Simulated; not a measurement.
Two isomers of C4H7N: A = `C#CCNC`, B = `C=C=C(C)N`.

Computed with an electronic-structure code on PBE0-D4/def2-TZVP structures; ΔE is electronic, products minus reactants. CCSD(T)/CBS adds triple-zeta CCSD(T) − MP2 to the extrapolated MP2 energy (def2 sets, frozen cores). DFT in def2-TZVPP. One conformer a species, not always the lowest.

(1) Which is lower in electronic energy at CCSD(T)/CBS, and by how much? (Estimate.)

(2) Give E(B) − E(A) in kcal/mol with CCSD/def2-TZVPP, PBE-D4, MP2/def2-TZVPP, HF/def2-TZVPP, PBE0-D4, CCSD(T)/def2-TZVPP, r2SCAN-D4. (An estimate is asked.)

Largest T1 diagnostic: 0.012.

Results:

(1) The program gave: B, by 13.1 kcal/mol.

(2) Computed: CCSD/def2-TZVPP -12.4, PBE-D4 -19.2, MP2/def2-TZVPP -11.0, HF/def2-TZVPP -11.5, PBE0-D4 -17.7, CCSD(T)/def2-TZVPP -12.9, r2SCAN-D4 -18.4. None reverses the order clearly.

From PBE to PBE0 (25 % exact exchange), in def2-TZVPP and without D4, E(B) − E(A) moves by +1.6 kcal/mol.

Wall times of runs on species here (12 atoms): PBE-D4/def2-TZVPP single point (2 runs), 1.6 to 3.8 s each; CCSD(T)/def2-TZVPP single point (2 runs), 79 s to 3.7 min each. They ran on 4 threads of Arm Neoverse N1 or Intel Xeon Platinum 8581C. The hosts were shared with other jobs. The program was a development build.
